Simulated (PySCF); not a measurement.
Gas-phase reaction: AlCH₃ + C₃H₈O (1-propanol) + 2 C₄H₁₀ (n-butane) ⇌ Al(CH₃)₂OH + 2 CH₃C(CH₃)₂CH₃

Computed with PySCF and rigid-rotor harmonic-oscillator thermochemistry at 1 bar. S°(298 K) at PBE0/def2-TZVP differs from the NASA 1993 table for C₃H₈O (1-propanol) (-22 J/mol/K), C₄H₁₀ (n-butane) (-9 J/mol/K); whether the harmonic model or the table's entry is off was not settled. † marks an energy on the PBE0/def2-TZVP geometry and frequencies; other levels use their own. MP2 freezes the core. 6-31G* has spherical d functions here. All species are closed-shell singlets. No R ln 2 is added for the mirror-image form of C₃H₈O (1-propanol). Methyl groups turn as free rotors in Al(CH₃)₂OH. AlCH₃, Al(CH₃)₂OH: computed as isolated molecules; such fragments, hydroxides, amides, oligomers or adducts are transient or little studied in the gas. MP2 isn't extrapolated to the basis-set limit; its ΔH°(298 K) is -384.5 kJ in def2-SVP and -409.5 kJ in def2-TZVPP. The harmonic model lacks anharmonicity and excited electronic states, which grow with temperature; levels with a mode under 35 cm⁻¹ are left out. Internal rotation in C₃H₈O (1-propanol), C₄H₁₀ (n-butane), CH₃C(CH₃)₂CH₃ is treated as a harmonic vibration of one conformer, which makes the entropy rough.

ΔH° and ΔS° at 298 K: BLYP/def2-TZVP† -319 kJ, -185 J/K; HF/6-31G* -303 kJ, -188 J/K; MP2/def2-SVP† -384 kJ, -185 J/K; MP2/def2-TZVPP† -410 kJ, -185 J/K; PBE0/def2-SVP† -338 kJ, -185 J/K.

Question: With the heat capacities included, give log10 K (1 bar) at 1000, 1200, 1600, 1800, 2000 K from BLYP/def2-TZVP†, HF/6-31G*, MP2/def2-SVP†, MP2/def2-TZVPP†, PBE0/def2-SVP†.

Answer: 
```tsv
T (K)	BLYP/def2-TZVP†	HF/6-31G*	MP2/def2-SVP†	MP2/def2-TZVPP†	PBE0/def2-SVP†
1000	7.6	6.6	11.0	12.3	8.6
1200	5.0	4.1	7.8	8.9	5.8
1600	1.7	1.0	3.8	4.7	2.3
1800	0.6	0.0	2.5	3.2	1.2
2000	-0.2	-0.8	1.5	2.1	0.3
```
